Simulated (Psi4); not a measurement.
# CCSD(T)/def2-TZVPP run of BH3F− (SMILES [BH3-]F)

What is the energy change on altering one bond length of BH3F− at CCSD(T)/def2-TZVPP? 

Program for the calculation: Psi4 1.11.

3 further runs of the same task are left out: 3 that didn't finish.

### Step 1. The system as given

BH3F−: 5 atoms, total charge -1, spin state singlet. As SMILES, `[BH3-]F`. The coordinates come from a GFN2-xTB relaxation.

Bond lengths: B1–F2 1.447 Å, B1–H3 1.227 Å, B1–H4 1.228 Å, B1–H5 1.228 Å. Angles: F2–B1–H3 108.4°, F2–B1–H4 108.4°, F2–B1–H5 108.4°, H3–B1–H4 110.7°, H3–B1–H5 110.5°, H4–B1–H5 110.5°.

### Step 2. The energy at CCSD(T)/def2-TZVPP

The input, calc.dat:

```
memory 1.6 GB

molecule {
  -1 1
  B
  F 1 1.446993
  H 1 1.22729 2 108.36574
  H 1 1.227822 3 110.65626 2 118.68033
  H 1 1.228178 3 110.52556 4 122.71396
  symmetry c1
}

set basis def2-TZVPP
set puream true
set e_convergence 1e-09
set d_convergence 1e-08
set scf_type pk
set num_frozen_docc 2

energy("ccsd(t)")
print_variables()
```

Launch:

```bash
$ psi4 -i calc.dat -o calc.out -n 1
```

calc.out:

```text
[...]
  Running in c1 symmetry.
[...]
  Nuclear repulsion =   30.284621682630863
[...]
  Multiplicity = 1
[...]
  Nalpha       = 9
  Nbeta        = 9
[...]
    Number of basis functions: 104
[...]
   @RHF iter   1:  -125.88395991531472   -8.52800e-01   3.61035e-03 ADIIS/DIIS
[...]
   @RHF iter  10:  -125.95339202229265   -2.18847e-12   1.99077e-09 DIIS
[...]
    Orbital Energies [Eh]
    ---------------------
    Doubly Occupied:
       1A    -25.987501     2A     -7.337022     3A     -1.284540
       4A     -0.492994     5A     -0.382889     6A     -0.382831
       7A     -0.342398     8A     -0.185711     9A     -0.185314
[...]
  @RHF Final Energy:  -125.95339202229265
   => Energetics <=
    Nuclear Repulsion Energy =             30.2846216826308634
    One-Electron Energy =                -239.3136303676167813
    Two-Electron Energy =                  83.0756166626932639
    Total Energy =                       -125.9533920222926469
[...]
 Multipole Moments:
 ------------------------------------------------------------------------------------
     Multipole            Electronic (a.u.)      Nuclear  (a.u.)        Total (a.u.)
 ------------------------------------------------------------------------------------
 L = 1.  Multiply by 2.5417464519 to convert [e a0] to [Debye]
 Dipole X            :         -0.0027060            0.0017052           -0.0010009
 Dipole Y            :          0.0035479           -0.0020258            0.0015221
 Dipole Z            :          4.0857815           -3.1823813            0.9034002
 Magnitude           :                                                    0.9034020
[...]
      * MP2 total energy                      = -126.355306680828136
[...]
      * CCSD total energy                     = -126.373954929171958
[...]
      * CCSD(T) total energy                  = -126.385554181596220
[...]
```

Run time: 55 s. Hardware: 1 thread of Intel Xeon Platinum 8488C (Sapphire Rapids), shared host; peak memory 1.4 GiB.

### Step 3. The distorted shape

The input, bfh3.json:

```json
{
 "schema_name": "qcschema_input",
 "schema_version": 1,
 "molecule": {
  "schema_name": "qcschema_molecule",
  "schema_version": 2,
  "symbols": ["B", "F", "H", "H", "H"],
  "geometry": [-0.22567865, -0.24127834, 0.02659034, 1.45863424, -1.6532628, 1.65337997, -2.17510123, 0.20267502, 1.20198109, -0.67696415, -1.52736925, -1.85113603, 0.98660711, 2.03277839, -0.66828275],
  "molecular_charge": -1,
  "molecular_multiplicity": 1,
  "fix_symmetry": "c1",
  "fix_com": true,
  "fix_orientation": true
 },
 "driver": "energy",
 "model": {
  "method": "ccsd(t)",
  "basis": "def2-TZVPP"
 },
 "keywords": {
  "puream": true,
  "e_convergence": 1e-09,
  "d_convergence": 1e-08,
  "scf_type": "pk",
  "num_frozen_docc": 2
 }
}
```

Launch:

```bash
$ psi4 --qcschema bfh3.json -n 1 --memory 1600MB
```

stdout:

```text
[...]
  Running in c1 symmetry.
[...]
  Nuclear repulsion =   29.828743640780640
[...]
  Multiplicity = 1
[...]
  Nalpha       = 9
  Nbeta        = 9
[...]
    Number of basis functions: 104
[...]
   @RHF iter   1:  -125.87972978500322   -9.00560e-01   3.54474e-03 DIIS/ADIIS
[...]
   @RHF iter  10:  -125.94693126505084   -5.67013e-12   2.55143e-09 DIIS
[...]
    Orbital Energies [Eh]
    ---------------------
    Doubly Occupied:
       1A    -25.997718     2A     -7.364347     3A     -1.293875
       4A     -0.495330     5A     -0.392229     6A     -0.388300
       7A     -0.342502     8A     -0.195420     9A     -0.170622
[...]
  @RHF Final Energy:  -125.94693126505084
   => Energetics <=
    Nuclear Repulsion Energy =             29.8287436407806403
    One-Electron Energy =                -238.2706618807663119
    Two-Electron Energy =                  82.4949869749348466
    Total Energy =                       -125.9469312650508357
[...]
 Multipole Moments:
 ------------------------------------------------------------------------------------
     Multipole            Electronic (a.u.)      Nuclear  (a.u.)        Total (a.u.)
 ------------------------------------------------------------------------------------
 L = 1.  Multiply by 2.5417464519 to convert [e a0] to [Debye]
 Dipole X            :        -10.4164969           10.1338566           -0.2826403
 Dipole Y            :         15.6841759          -15.3776727            0.3065032
 Dipole Z            :        -14.0078358           13.6959337           -0.3119021
 Magnitude           :                                                    0.5206848
[...]
      * MP2 total energy                      = -126.348024296275923
[...]
      * CCSD total energy                     = -126.367272967340980
[...]
      * CCSD(T) total energy                  = -126.379043434730193
[...]
```

The result, in JSON:

```text
{
 "driver": "energy",
 "model": {
  "method": "ccsd(t)",
  "basis": "def2-TZVPP"
 },
 "success": true,
 "return_result": -126.37904343473019,
 "properties": {
  "calcinfo_nbasis": 104,
  "calcinfo_nmo": 104,
  "calcinfo_nalpha": 9,
  "calcinfo_nbeta": 9,
  "calcinfo_natom": 5,
  "nuclear_repulsion_energy": 29.82874364078064,
  "return_energy": -126.37904343473019,
  "scf_one_electron_energy": -238.2706618807663,
  "scf_two_electron_energy": 82.49498697493485,
  "scf_dipole_moment": [-0.28264026054107916, 0.30650320316703095, -0.3119020663659029],
  "scf_total_energy": -125.94693126505084,
  "scf_iterations": 10,
  "mp2_same_spin_correlation_energy": -0.09019478908007239,
  "mp2_opposite_spin_correlation_energy": -0.31089824214399814,
  "mp2_singles_energy": -1.0649380767434602e-27,
  "mp2_doubles_energy": -0.40109303122407053,
  "mp2_correlation_energy": -0.40109303122407053,
  "mp2_total_energy": -126.34802429627592,
  "ccsd_same_spin_correlation_energy": -0.08247920157876909,
  "ccsd_opposite_spin_correlation_energy": -0.337862500710348,
  "ccsd_singles_energy": 0.0,
  "ccsd_doubles_energy": -0.4203417022891171,
  "ccsd_correlation_energy": -0.42034170228911716,
  "ccsd_total_energy": -126.36727296734098,
  "ccsd_iterations": 16,
  "ccsd_prt_pr_correlation_energy": -0.43211216967833244,
  "ccsd_prt_pr_total_energy": -126.37904343473019
 }
}
```

It took 53 s on 1 thread of Intel Xeon Platinum 8488C (Sapphire Rapids), shared host; peak memory 1.4 GiB.

### Step 4. What came out

At CCSD(T)/def2-TZVPP, 2 core orbitals frozen:

```
                                                              quantity          value
                                             first shape: total energy  -126.38555 Eh
                      first shape: HOMO energy (Hartree–Fock orbitals)       -5.04 eV
                      first shape: LUMO energy (Hartree–Fock orbitals)        8.89 eV
    first shape: HOMO–LUMO gap (to an unbound level, set by the basis)       13.93 eV
              first shape: correlation energy (2 core orbitals frozen)     -432.2 mEh
                                           first shape: (T) correction     -11.60 mEh
                                            first shape: T1 diagnostic          0.010
                                         distorted shape: total energy  -126.37904 Eh
                  distorted shape: HOMO energy (Hartree–Fock orbitals)       -4.64 eV
                  distorted shape: LUMO energy (Hartree–Fock orbitals)        8.99 eV
distorted shape: HOMO–LUMO gap (to an unbound level, set by the basis)       13.63 eV
          distorted shape: correlation energy (2 core orbitals frozen)     -432.1 mEh
                                       distorted shape: (T) correction     -11.77 mEh
                                        distorted shape: T1 diagnostic          0.011
     energy change with the B1–H5 bond stretched from 1.228 to 1.412 Å       0.177 eV
```

**Reading.** With the B1–H5 bond stretched from 1.228 to 1.412 Å the energy rises by 0.18 eV (17.1 kJ/mol). The first shape isn't relaxed at this level, so the change isn't measured from a minimum. The triples (first shape) make up 2.7 % of the correlation energy. The triples (distorted shape) make up 2.7 % of the correlation energy.
